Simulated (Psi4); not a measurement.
**CH4Si (SMILES C[SiH]) at wB97M-V/def2-TZVP**

What is the vertical singlet–triplet gap of CH4Si at wB97M-V/def2-TZVP? 

The calculation is run with Psi4 1.11.

1 further run of the same task is left out (set aside as unsound or not needed).

## (1) The molecule

CH4Si has 6 atoms, charge 0, and is taken as a singlet. As SMILES, `C[SiH]`. The coordinates come from a PBE0-D4/def2-TZVP relaxation.

Bond lengths: C1–Si2 1.892 Å, C1–H3 1.098 Å, C1–H4 1.091 Å, C1–H5 1.098 Å, Si2–H6 1.531 Å. Angles: C1–Si2–H6 94.2°, Si2–C1–H3 109.7°, Si2–C1–H4 113.8°, Si2–C1–H5 109.5°, H3–C1–H4 109.0°, H3–C1–H5 105.5°, H4–C1–H5 109.0°.

## (2) A single-point energy at wB97M-V/def2-TZVP

Contents of ch4si.xyz:

```xyz
6
CH4Si
C     -0.093500    -0.366000    -0.370300
Si     0.917300     0.209800     1.122300
H     -1.156900    -0.410100    -0.102200
H      0.215000    -1.335600    -0.763000
H     -0.024000     0.382000    -1.170800
H      0.142200     1.520000     1.284000
```

Contents of job.py:

```python
import psi4

psi4.set_memory('2200 MB')
psi4.set_num_threads(1)
psi4.set_output_file('output.dat', False)

with open('ch4si.xyz') as f:
    atoms = ''.join(f.readlines()[2:])
molecule = psi4.geometry('0 1\n' + atoms + 'symmetry c1')

options = {'basis': 'def2-TZVP', 'reference': 'rks', 'puream': True, 'e_convergence': 1e-09, 'd_convergence': 1e-08, 'scf_type': 'pk', 'dft_radial_points': 99, 'dft_spherical_points': 590}
psi4.set_options(options)

e_tot = psi4.energy('wb97m-v')
print(f'wb97m-v energy: {e_tot:.10f} Eh')
```

Launch:

```sh
$ python job.py
```

output.dat:

```text
Psi4 1.11 release

   => Loading Basis Set <=

    Name: DEF2-TZVP
    Role: ORBITAL
    Keyword: BASIS

         ---------------------------------------------------------
                                   SCF
                              RKS Reference
                        1 Threads,   2098 MiB Core
         ---------------------------------------------------------

  ==> Geometry <==

    Molecular point group: c1
    Full point group: C1

    Geometry (in Angstrom), charge = 0, multiplicity = 1:

       Center              X                  Y                   Z               Mass
    ------------   -----------------  -----------------  -----------------  -----------------
         C           -0.632287654691    -0.403154013317    -0.965575524867    12.000000000000
         SI           0.378512345309     0.172645986683     0.527024475133    27.976926534650
         H           -1.695687654691    -0.447254013317    -0.697475524867     1.007825032230
         H           -0.323787654691    -1.372754013317    -1.358275524867     1.007825032230
         H           -0.562787654691     0.344845986683    -1.766075524867     1.007825032230
         H           -0.396587654691     1.482845986683     0.688724475133     1.007825032230

  Running in c1 symmetry.

  Rotational constants: A =      3.11498  B =      0.41558  C =      0.39296 [cm^-1]
  Rotational constants: A =  93384.65123  B =  12458.69109  C =  11780.53198 [MHz]
  Nuclear repulsion =   48.603693658180966

  Charge       = 0
  Multiplicity = 1
  Electrons    = 24
  Nalpha       = 12
  Nbeta        = 12

  ==> Algorithm <==

  SCF Algorithm Type is PK.
  DIIS enabled.
  MOM disabled.
  Fractional occupation disabled.
  Guess Type is SAD.
  Energy threshold   = 1.00e-09
  Density threshold  = 1.00e-08
  Integral threshold = 1.00e-12

  ==> Primary Basis <==

  Basis Set: DEF2-TZVP
    Blend: DEF2-TZVP
    Number of shells: 40
    Number of basis functions: 92
    Number of Cartesian functions: 102
    Spherical Harmonics?: true
    Max angular momentum: 3

  ==> DFT Potential <==

   => LibXC <=

    Version 7.1.2

   => Composite Functional: WB97M-V <=

    wB97M-V Hyb-GGA Exchange-Correlation Functional

    Deriv               =              1
    GGA                 =           TRUE
    Meta                =           TRUE

    Exchange Hybrid     =           TRUE
    MP2 Hybrid          =          FALSE

   => Exchange-Correlation Functionals <=

    1.0000   wB97M-V exchange-correlation functional

   => Exact (HF) Exchange <=

    0.8500            HF,LR [omega = 0.3000]
    0.1500               HF

   => LibXC Density Thresholds  <==

    XC_HYB_MGGA_XC_WB97M_V:  1.00E-13

   => VV10 Non-Local Parameters <=

    VV10 B              =     6.0000E+00
    VV10 C              =     1.0000E-02

   => Molecular Quadrature <=

    Radial Scheme          =       TREUTLER
    Pruning Scheme         =           NONE
    Nuclear Scheme         =       TREUTLER

    Blocking Scheme        =         OCTREE
    BS radius alpha        =              1
    Pruning alpha          =              1
    Radial Points          =             99
    Spherical Points       =            590
    Total Points           =         334754
    Total Blocks           =           2456
    Max Points             =            256
    Max Functions          =             92
    Weights Tolerance      =       1.00E-15

  ==> Integral Setup <==

  Using in-core PK algorithm.
   Calculation information:
      Number of atoms:                   6
      Number of AO shells:              40
      Number of primitives:             71
      Number of atomic orbitals:       102
      Number of basis functions:        92

      Integral cutoff                 1.00e-12
      Number of threads:                 1

  Performing in-core PK
  Using 27458343 doubles for integral storage.
  We computed 328328 shell quartets total.
  Whereas there are 336610 unique shell quartets.

  Computing range-separated integrals for PK
  We computed 328328 wK shell quartets total.
  Whereas there are 336610 wK unique shell quartets.

  ==> DiskJK: Disk-Based J/K Matrices <==

    J tasked:                  Yes
    K tasked:                  Yes
    wK tasked:                 Yes
    Omega:               3.000E-01
    Memory [MiB]:              546
    Schwarz Cutoff:          1E-12

  Cached 50.0% of DFT collocation blocks in 0.988 [GiB].

  Minimum eigenvalue in the overlap matrix is 1.3446647409E-03.
  Reciprocal condition number of the overlap matrix is 1.9461809727E-04.
    Using symmetric orthogonalization.

  ==> Pre-Iterations <==

  SCF Guess: Superposition of Atomic Densities via on-the-fly atomic UHF (no occupation information).

   -------------------------
    Irrep   Nso     Nmo
   -------------------------
     A         92      92
   -------------------------
    Total      92      92
   -------------------------

  ==> Iterations <==

                        Total Energy        Delta E     RMS |[F,P]|

   @RKS iter SAD:  -329.25643844718559   -3.29256e+02   0.00000e+00
   @RKS iter   1:  -329.75872643914914   -5.02288e-01   6.24125e-03 DIIS/ADIIS
   @RKS iter   2:  -329.81588634732742   -5.71599e-02   4.61385e-03 DIIS/ADIIS
   @RKS iter   3:  -329.90777119852157   -9.18849e-02   4.07358e-04 DIIS/ADIIS
   @RKS iter   4:  -329.90856210471878   -7.90906e-04   1.06490e-04 DIIS/ADIIS
   @RKS iter   5:  -329.90863782954756   -7.57248e-05   1.95656e-05 DIIS
   @RKS iter   6:  -329.90864360071845   -5.77117e-06   4.17396e-06 DIIS
   @RKS iter   7:  -329.90864393658927   -3.35871e-07   1.00218e-06 DIIS
   @RKS iter   8:  -329.90864395384727   -1.72580e-08   2.04810e-07 DIIS
   @RKS iter   9:  -329.90864395432925   -4.81975e-10   4.48298e-08 DIIS
   @RKS iter  10:  -329.90864395435779   -2.85354e-11   7.93483e-09 DIIS
  Energy and wave function converged.

  ==> Post-Iterations <==

   Electrons on quadrature grid:
      Ntotal   =   23.9999983620 ; deviation = -1.638e-06

    Orbital Energies [Eh]
    ---------------------

    Doubly Occupied:

       1A    -66.412277     2A    -10.324074     3A     -5.443285
       4A     -3.762304     5A     -3.754564     6A     -3.751811
       7A     -0.818800     8A     -0.580745     9A     -0.511266
      10A     -0.505625    11A     -0.404111    12A     -0.308280

    Virtual:

      13A     -0.019680    14A      0.080221    15A      0.129594
      16A      0.150188    17A      0.162092    18A      0.172066
      19A      0.257633    20A      0.260009    21A      0.263856
      22A      0.277171    23A      0.281016    24A      0.283297
      25A      0.319542    26A      0.345545    27A      0.374970
      28A      0.384218    29A      0.451296    30A      0.467385
      31A      0.519227    32A      0.533733    33A      0.572569
      34A      0.612601    35A      0.689039    36A      0.832647
      37A      0.845695    38A      0.958220    39A      0.964086
      40A      0.971882    41A      1.028824    42A      1.045477
      43A      1.066576    44A      1.086512    45A      1.099502
      46A      1.172598    47A      1.189743    48A      1.194835
      49A      1.207344    50A      1.275590    51A      1.318717
      52A      1.391445    53A      1.414406    54A      1.421064
      55A      1.562199    56A      1.618456    57A      1.653774
      58A      1.659544    59A      1.679664    60A      1.841511
      61A      1.940889    62A      1.988836    63A      2.043824
      64A      2.087250    65A      2.211653    66A      2.244969
      67A      2.339604    68A      2.375546    69A      2.387808
      70A      2.458817    71A      2.506851    72A      2.626195
      73A      2.662572    74A      2.755176    75A      2.922870
      76A      3.160195    77A      3.184869    78A      3.293153
      79A      3.328314    80A      3.385186    81A      3.386290
      82A      3.584274    83A      3.606016    84A      3.607920
      85A      4.211405    86A      4.250709    87A      4.373414
      88A      6.162700    89A      6.255902    90A      6.498724
      91A     10.518467    92A     22.433325

    Final Occupation by Irrep:
              A
    DOCC [    12 ]
    NA   [    12 ]
    NB   [    12 ]

  @RKS Final Energy:  -329.90864395435779

   => Energetics <=

    Nuclear Repulsion Energy =             48.6036936581809655
    One-Electron Energy =                -551.0256531017848829
    Two-Electron Energy =                 193.0096955876455240
    DFT Exchange-Correlation Energy =     -20.5952852398021271
    Empirical Dispersion Energy =           0.0000000000000000
    VV10 Nonlocal Energy =                  0.0989051414027425
    Total Energy =                       -329.9086439543577853

Computation Completed

Properties will be evaluated at   0.000000,   0.000000,   0.000000 [a0]

Properties computed using the SCF density matrix

 Multipole Moments:

 ------------------------------------------------------------------------------------
     Multipole            Electronic (a.u.)      Nuclear  (a.u.)        Total (a.u.)
 ------------------------------------------------------------------------------------

 L = 1.  Multiply by 2.5417464519 to convert [e a0] to [Debye]
 Dipole X            :          2.5593176           -2.7843295           -0.2250118
 Dipole Y            :         -0.0929716            0.0109674           -0.0820042
 Dipole Z            :          2.6277742           -2.9256978           -0.2979236
 Magnitude           :                                                    0.3822479

 ------------------------------------------------------------------------------------

	total time  =         82 seconds =       1.37 minutes
```

On the terminal:

```text
wb97m-v energy: -329.9086439544 Eh
```

Run time: 84 s. Hardware: 1 thread of Intel Xeon Platinum 8488C (Sapphire Rapids), shared host; peak memory 1.5 GiB.

[end of part 1 of 2]
